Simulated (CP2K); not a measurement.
**CH5BF− (SMILES C[BH2-]F): GFN2-xTB**

What is the energy change on altering one bond length of CH5BF− at GFN2-xTB? 

Program for the calculation: CP2K 2026.2.

3 further runs of the same task are left out: 2 that didn't finish, 1 set aside as unsound or not needed.

## (1) The molecule

The species is CH5BF− (8 atoms), meant as a singlet with charge -1. As SMILES, `C[BH2-]F`. The coordinates come from a GFN2-xTB relaxation.

Bond lengths: C1–B2 1.647 Å, B2–F3 1.455 Å, C1–H4 1.094 Å, C1–H5 1.093 Å, C1–H6 1.093 Å, B2–H7 1.227 Å, B2–H8 1.227 Å. Some angles: C1–B2–F3 109.2°, C1–B2–H7 111.1°, C1–B2–H8 111.2°, F3–B2–H7 107.4°, F3–B2–H8 107.4°, B2–C1–H4 111.1°, B2–C1–H5 112.1°, B2–C1–H6 112.0°, H7–B2–H8 110.6°, H4–C1–H5 107.2°.

## (2) Energy and gradient at GFN2-xTB

The input, run.inp:

```
&GLOBAL
  PROJECT_NAME run
  RUN_TYPE ENERGY_FORCE
  PRINT_LEVEL MEDIUM
&END GLOBAL
&FORCE_EVAL
  METHOD Quickstep
  &DFT
    CHARGE -1
    ! Quickstep
    &QS
      METHOD XTB
      EPS_DEFAULT 1.0E-10
      &XTB
        GFN_TYPE TBLITE
        &TBLITE
          METHOD GFN2
        &END TBLITE
        CHECK_ATOMIC_CHARGES F
      &END XTB
    &END QS
    ! no periodic images
    &POISSON
      PERIODIC NONE
      POISSON_SOLVER ANALYTIC
    &END POISSON
    &SCF
      SCF_GUESS ATOMIC
      EPS_SCF 1.0E-06
      MAX_SCF 150
      ADDED_MOS 8
      &DIAGONALIZATION
        ALGORITHM STANDARD
      &END DIAGONALIZATION
      &MIXING
        METHOD DIRECT_P_MIXING
        ALPHA 0.4
      &END MIXING
      &SMEAR ON
        METHOD FERMI_DIRAC
        ELECTRONIC_TEMPERATURE [K] 300
      &END SMEAR
    &END SCF
    &PRINT
      &MOMENTS
        PERIODIC F
        REFERENCE COM
        MAX_MOMENT 1
      &END MOMENTS
      &MO ON
        ENERGIES T
        OCCUPATION_NUMBERS T
        NDIGITS 6
        &EACH
          QS_SCF 0
        &END EACH
        ADD_LAST NUMERIC
      &END MO
      &HIRSHFELD OFF
      &END HIRSHFELD
    &END PRINT
  &END DFT
  ! structure
  &SUBSYS
    &CELL
      ABC 13.4 12.8 12.7
      PERIODIC NONE
    &END CELL
    &COORD
      UNIT bohr
      C     -1.1934376     0.9341861    -0.4890233
      B      1.0552798    -0.9886480     0.4781763
      F      3.4438558     0.3708210     0.5317500
      H     -3.0229571    -0.0268341    -0.5401971
      H     -0.8315929     1.6575355    -2.3894453
      H     -1.3995123     2.5719362     0.7520165
      H      0.6391810    -1.7413070     2.6318783
      H      1.3091456    -2.7777084    -0.9751554
    &END COORD
    &TOPOLOGY
      &CENTER_COORDINATES
      &END CENTER_COORDINATES
    &END TOPOLOGY
  &END SUBSYS
  ! extra output
  &PRINT
    &FORCES ON
    &END FORCES
  &END PRINT
&END FORCE_EVAL
```

Started as:

```bash
OMP_NUM_THREADS=1 cp2k.psmp -i run.inp > run.out 2>&1
```

Log, cut to the lines that bear on the results:

```text
CP2K| version string:                                       CP2K version 2026.2
[...]
 GLOBAL| Method name                                                        CP2K
[...]
 GLOBAL| Run type                                                   ENERGY_FORCE
[...]
                             - Atoms:                                          8
[...]
                             - Spherical basis functions:                     17
[...]
 Number of electrons:                                                         20
[...]
  *** SCF run converged in    11 steps ***
[...]
  Fermi energy:                                                 0.32424064657852
[...]
 TB_DIPOLE| Moment [Debye]         -0.36684099       1.32168085      -0.44785262
 TB_DIPOLE| Derivative [a.u.]       0.00000000       0.00000000       0.00000000
[...]
 ENERGY| Total FORCE_EVAL ( QS ) energy [hartree]            -10.900584882524653
 FORCES| Atomic forces [hartree/bohr]
 FORCES|   Atom     x               y               z               |f|
 FORCES|      1 -1.24268548E-04 -1.47185629E-04 -8.86151495E-05   2.12035200E-04
 FORCES|      2 -2.34068522E-05  1.19693075E-04  7.22079250E-05   1.41733191E-04
 FORCES|      3  1.20609944E-04 -1.80410920E-06 -1.00709096E-05   1.21043119E-04
 FORCES|      4  3.71061044E-05  2.68323793E-05 -6.31013169E-06   4.62239907E-05
 FORCES|      5  2.46632306E-05  9.68953757E-06 -1.96873728E-05   3.30114333E-05
 FORCES|      6  9.91542767E-06  3.19218556E-05  5.92319587E-05   6.80128334E-05
 FORCES|      7 -8.98009390E-06 -3.15433132E-05  5.62225151E-05   6.50891228E-05
 FORCES|      8 -3.56392130E-05 -7.60379645E-06 -6.29788353E-05   7.27619744E-05
 FORCES| Sum    -4.89856094E-17 -6.15623546E-17 -1.11699929E-16
 FORCES| Total atomic force                                       1.36624989E-16
[...]
```

Run time: 0.22 s. Hardware: 1 thread of Arm Neoverse V2, shared host.

## (3) The distorted shape, same level

The input, run.inp:

```
&global
    project run
    run_type ENERGY_FORCE
    print_level MEDIUM
&end global

&force_eval
    method Quickstep
    &dft
        charge -1
        &qs
            method XTB
            eps_default 1.0E-10
            &xtb
                gfn_type TBLITE
                &tblite
                    method GFN2
                &end tblite
                check_atomic_charges F
            &end xtb
        &end qs
        &poisson
            periodic NONE
            poisson_solver ANALYTIC
        &end poisson
        &scf
            scf_guess ATOMIC
            eps_scf 1.0E-06
            max_scf 150
            added_mos 8
            &diagonalization
                algorithm STANDARD
            &end diagonalization
            &mixing
                method DIRECT_P_MIXING
                alpha 0.4
            &end mixing
            &smear ON
                method FERMI_DIRAC
                electronic_temperature [K] 300
            &end smear
        &end scf
        &print
            &moments
                periodic F
                reference COM
                max_moment 1
            &end moments
            &mo ON
                energies T
                occupation_numbers T
                ndigits 6
                &each
                    qs_scf 0
                &end each
                add_last NUMERIC
            &end mo
            &hirshfeld OFF
            &end hirshfeld
        &end print
    &end dft
    &subsys
        &cell
            abc 13.4 12.8 13.8
            periodic NONE
        &end cell
        &coord
            UNIT bohr
            C     -0.7773370     1.6868489    -2.6427366
            B      1.4713804    -0.2359852    -1.6755370
            F      3.8599565     1.1234838    -1.6219633
            H     -2.6068564     0.7258287    -2.6939104
            H     -0.4154922     2.4101983    -4.5431586
            H     -0.9834116     3.3245990    -1.4016968
            H      0.6391810    -1.7413070     2.6318783
            H      1.7252463    -2.0250456    -3.1288687
        &end coord
        &topology
            &center_coordinates
            &end center_coordinates
        &end topology
    &end subsys
    &print
        &forces ON
        &end forces
    &end print
&end force_eval
```

Started as:

```bash
OMP_NUM_THREADS=1 cp2k.psmp -i run.inp -o run.out
```

Log, cut to the lines that bear on the results:

```text
CP2K| version string:                                       CP2K version 2026.2
[...]
 GLOBAL| Method name                                                        CP2K
[...]
 GLOBAL| Run type                                                   ENERGY_FORCE
[...]
                             - Atoms:                                          8
[...]
                             - Spherical basis functions:                     17
[...]
 Number of electrons:                                                         20
[...]
  *** SCF run converged in    16 steps ***
[...]
  Fermi energy:                                                -0.08822230393054
[...]
 TB_DIPOLE| Moment [Debye]          0.45882426       4.10601335      -7.10092632
 TB_DIPOLE| Derivative [a.u.]       0.00000000       0.00000000       0.00000000
[...]
 ENERGY| Total FORCE_EVAL ( QS ) energy [hartree]            -10.823236602934438
 FORCES| Atomic forces [hartree/bohr]
 FORCES|   Atom     x               y               z               |f|
 FORCES|      1 -2.35695222E-03 -6.01024335E-03  1.72708364E-02   1.84380053E-02
 FORCES|      2  2.01442381E-02  1.83232631E-02 -2.15599958E-02   3.47327758E-02
 FORCES|      3 -2.74709374E-02 -1.81902634E-02  8.04517337E-03   3.39155259E-02
 FORCES|      4  2.82722118E-03  1.23626921E-03  3.92428619E-04   3.11055323E-03
 FORCES|      5  4.14866271E-03 -3.66177167E-03  2.32594315E-03   6.00249827E-03
 FORCES|      6  3.78174175E-04 -1.96934514E-03 -1.29023625E-03   2.38454306E-03
 FORCES|      7  3.68717839E-03  8.59218597E-03 -2.55504563E-02   2.72074762E-02
 FORCES|      8 -1.35758491E-03  1.67990530E-03  2.03663068E-02   2.04805168E-02
 FORCES| Sum     9.30245464E-17 -1.04517089E-16  7.63278329E-17
 FORCES| Total atomic force                                       1.59384210E-16
[...]
```

Wall time 0.22 s (1 thread of Arm Neoverse V2, shared host).

## (4) What came out

Level: GFN2-xTB.

| quantity | value |
| --- | --- |
| first shape: total energy | -10.90058 Eh |
| first shape: HOMO energy | -4.34 eV |
| first shape: LUMO energy | 9.72 eV |
| first shape: HOMO–LUMO gap | 14.06 eV |
| first shape: largest force on an atom | 0.011 eV/Å |
| distorted shape: total energy | -10.82324 Eh |
| distorted shape: HOMO energy | -4.13 eV |
| distorted shape: LUMO energy | -1.50 eV |
| distorted shape: HOMO–LUMO gap | 2.62 eV |
| distorted shape: largest force on an atom | 1.786 eV/Å |
| energy change with the B2–H7 bond stretched from 1.227 to 2.454 Å | 2.105 eV |

**Reading.** With the B2–H7 bond stretched from 1.227 to 2.454 Å the energy rises by 2.10 eV (49 kcal/mol).
